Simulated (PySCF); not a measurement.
One of the candidates below gave these computed data.

All candidates are C3H5NO.

| technique | computed result |
| --- | --- |
| Dipole | 3.36 D [B97-2/pcSseg-2] |
| Rotational structure | rotational constants A, B, C: 8.649, 4.072, 3.020 GHz [PBE0-D3(BJ)/def2-TZVP] |
| 13C NMR | chemical shifts (computed TMS as zero) by class: 126.6 (1 C), 62.1 (1 C), 26.3 (1 C) ppm [GIAO B97-2/pcSseg-2] |
| 1H NMR | chemical shifts (computed TMS as zero) by class: 4.32 (1 H), 1.45 (3 H), 0.74 (1 H) ppm [GIAO B97-2/pcSseg-2] |
| NMR, other nuclei | isotropic shieldings of nuclei other than C and H, by class: -32 (1 N), 263 (1 O) ppm [GIAO B97-2/pcSseg-2] |

Gas-phase values; electronic properties from PySCF, density fitting. Levels stand in brackets. Isolated species at its PBE0-D3(BJ)/def2-TZVP geometry (one conformer only). Each NMR value is the plain mean over a class of atoms that symmetry, rotation or inversion makes alike.

Question: Which candidate is it?
A. `CCN=C=O` (ethylisocyanate)
B. `C[C@H](O)C#N` (lactonitrile)
C. `C=CC(N)=O` (acrylamide)

Answer: B. It is `C[C@H](O)C#N`. Numbering: `[CH3:1][C@H:2]([OH:3])[C:4]#[N:5]`. Its formula, C3H5NO, gives 2 degrees of unsaturation: 0 rings and 2 π bonds in the structure found. 3 carbons fall into 3 classes; from least to most shielded: nitrile carbon [C4] (126.6 ppm), carbinol carbon (C–OH) [C2] (62.1 ppm), methyl carbon [C1] (26.3 ppm). Hydrogen classes from least to most shielded: 1 H on a carbinol carbon (C–OH), C2 (4.32 ppm), 3 H on a methyl carbon, C1 (1.45 ppm), 1 H on an alcohol oxygen, O3 (0.74 ppm). The other shieldings belong to: -32 ppm, nitrile nitrogen [N5]; 263 ppm, alcohol oxygen [O3]. The optimised geometry has point group C1 and is an asymmetric top.

The others, at the same levels:
- `CCN=C=O` fails: its computed 13C shifts are 128.9 (1 C), 42.2 (1 C), 20.7 (1 C) ppm, 1H shifts are 3.21 (2 H), 1.33 (3 H) ppm and rotational constant A is 14.925 GHz (against 8.649 GHz).
- `C=CC(N)=O` fails: its computed 13C shifts are 168.0 (1 C), 138.9 (1 C), 136.4 (1 C) ppm, 1H shifts are 7.00 (1 H), 6.25 (1 H), 5.96 (1 H), 4.86 (1 H), 4.70 (1 H) ppm and rotational constant A is 10.821 GHz (against 8.649 GHz).

Each candidate is one conformer, not necessarily the lowest. Dipoles, sizes and rotational constants follow the conformer. The torsions of the flexible species, by atom-mapped SMILES:
- `[CH3:1][C@H:2]([OH:3])[C:4]#[N:5]`: H–O3–C2–C1 -64°
- `[CH3:1][CH2:2][N:3]=[C:4]=[O:5]`: C1–C2–N3–C4 -27°
- `[CH2:1]=[CH:2][C:3]([NH2:4])=[O:5]`: C1–C2–C3–N4 179°, H–N4–C3–C2 -5°, H–N4–C3–C2 -177°

Wall-clock times with 10 atoms in the input: B97-2/pcSseg-2 NMR shielding (3 runs), 25 to 39 s each; PBE0-D3(BJ)/def2-TZVP geometry optimisation (3 runs), 85 s to 3.6 min each. They ran on one thread of Arm Neoverse N1 or Arm Neoverse V1. This isn't a like-for-like benchmark. The hosts were shared with other jobs.
